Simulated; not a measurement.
## How the smallest direct gap on the k points sampled of PbCl2 (Pnma, No. 62) moves with the method

No measured value is used here.

```tsv
level (code)	value (eV)	cell (Å³/atom)
LDA	3.65	26.04
LDA+SOC	3.13	26.04
PBE	3.87	26.04
PBE+SOC	3.31	26.04
PBEsol	3.75	26.04
PBEsol+SOC	3.22	26.04
r²SCAN	4.44	26.71
HSE06	4.89	26.04
PBE0	5.59	26.04
```

Computed values are for a static lattice. Levels without +SOC have no spin–orbit coupling; where heavier elements are present it shifts gaps, mostly down, and can invert bands.  Values are at the measured cell; r²SCAN at the level's own relaxed cell. Cutoffs and k meshes differ between the levels. The program's density-functional and Hartree–Fock values are scalar-relativistic unless marked +SOC, with PAW data made under PBE.

The program is a quantum-chemistry and plane-wave code.
